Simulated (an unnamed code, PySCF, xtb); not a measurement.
Stretching the C1–O2 bond in CH4O (SMILES CO) (multiplicity 1 held, fragments rigid). Energies count from the point at 1.421 Å.
Geometry at that point (charge 0, multiplicity 1):
```xyz
6

C     -0.62976     0.15474     0.15037
O      0.67884    -0.24766    -0.22921
H     -0.79856     0.05002     1.22796
H     -1.32461    -0.50222    -0.37089
H     -0.84623     1.18810    -0.14287
H      1.31723     0.31692     0.21730
```

Restricted levels (R-, RO-) in cc, def2 and unpolarised 6-31G sets keep to the state of the molecule at rest. Active spaces are followed from a long bond inwards. Left out are points that failed, MP2 points in a non-variational dive below the minimum, coupled-cluster points behind a sign of a changed root (a jump of the amplitudes, or a one-step jump against full CI or MRCI), small-basis points behind a change of solution, and semi-empirical points at long bonds. Levels need not reach the same state.

Cores are frozen in the correlated methods. Rows in 6-31G* carry no dispersion term and start afresh at each structure (6-31G* with six Cartesian d functions).

Programs: unnamed code (Gaussian basis) for Hartree–Fock, density functionals and correlated methods; PySCF for 6-31G* rows; xtb for the GFN methods. Each number belongs to the level named beside it. The GFN methods have no spin term and hold the electronic entropy of 300 K.

Energies in kcal/mol.

| R (Å) | GFN2-xTB | R-HF/6-31G* | R-SCS-MP2/cc-pVTZ | SC-NEVPT2 on CASSCF(4,3)/cc-pVTZ | FIC-MRCISD+Q on CASSCF(4,3)/cc-pVTZ |
|---|---|---|---|---|---|
| 1.137 | 49.6 | 56.5 | 58.4 | 61.5 | 58.1 |
| 1.279 | 8.0 | 8.7 | 10.6 | 11.9 | 10.5 |
| 1.421 | 0.0 | 0.0 | 0.0 | 0.0 | 0.0 |
| 1.563 | 7.7 | 9.3 | 6.4 | 5.7 | 6.4 |
| 1.705 | 22.8 | 26.2 | 20.1 | 19.0 | 19.9 |
| 1.918 | 49.9 | 55.6 | 44.2 | 43.0 | 43.2 |
| 2.131 | 75.9 | 83.9 | 67.0 | 65.1 | 63.8 |
| 2.486 | 108.9 | 124.0 | 96.4 | 89.8 | 86.3 |
| 2.841 | 128.1 | [?] | 114.4 | 100.8 | 96.2 |
| 3.268 | 138.8 | 182.6 | 122.9 | 105.2 | 100.2 |
| 3.836 | left out | 207.4 | 116.6 | 106.5 | 101.5 |
| 4.546 | left out | [?] | 90.1 | 106.9 | 101.8 |

**Question.** Some entries are withheld; supply them.

**Answer.** 
- 4.546, R-HF/6-31G*: 224.3
- 2.841, R-HF/6-31G*: 155.0

Doubts at one or more of the structures used: a restricted determinant that unrestricted orbitals would lower (R-HF/6-31G*, R-SCS-MP2/cc-pVTZ); active orbitals that take no part (SC-NEVPT2 on CASSCF(4,3)/cc-pVTZ, FIC-MRCISD+Q on CASSCF(4,3)/cc-pVTZ).

The unnamed code is an electronic-structure program.
